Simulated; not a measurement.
Input for the program: R-PBE0/def2-TZVPPD on SO2 (SMILES O=S=O) with ghost functions, monomers drawn apart or pushed together. Files ending in .json are basis or fitting sets from the Basis Set Exchange.

Input:
```yaml
crystal:
  periodic: [false, false, false]
  atoms:
    - {symbol: O, position_ang: [0.22414894, 1.10102803, 6.22471377]}
    - {symbol: S, position_ang: [0.46565031, -0.31159567, 6.10248561]}
    - {symbol: O, position_ang: [-0.65330598, -1.21383689, 6.15428816]}
basis:
  gaussian:
    orbitals: def2-TZVPPD.json
    ghost_atoms:
      - {symbol: C, position_ang: [-0.00756715, 0.05997987, -0.05705564]}
      - {symbol: H, position_ang: [-0.09634303, 1.05433247, 0.37836588]}
      - {symbol: H, position_ang: [-0.78962454, -0.58605539, 0.33942521]}
      - {symbol: H, position_ang: [-0.11048423, 0.12919195, -1.13877248]}
      - {symbol: H, position_ang: [0.97087872, -0.35944156, 0.17915124]}
hamiltonian:
  xc: {name: PBE0}
scf: {lower_state_search: off}
```

The head of its log:

```
WARN dft: RAYON_NUM_THREADS=1 ignored (pool sized by the plan → 1); use --threads N
Functional definition: PBE0
these checks for a lower state are left out or cut short: stability, starts, cluster_reference, orbital_swaps, neighbouring_geometries, increment
integrals: 0.12 GiB planned
1088 factors; their error is unknown
mean field: 1.04 GiB planned
mean field evaluation 1: about -14915.8613 eV, gradient 6.7e1 eV
mean field evaluation 2: about -14893.7189 eV, gradient 1.3e2 eV
```

Problem. What total energy does the run end on?

Solution. -548.4143 hartree.
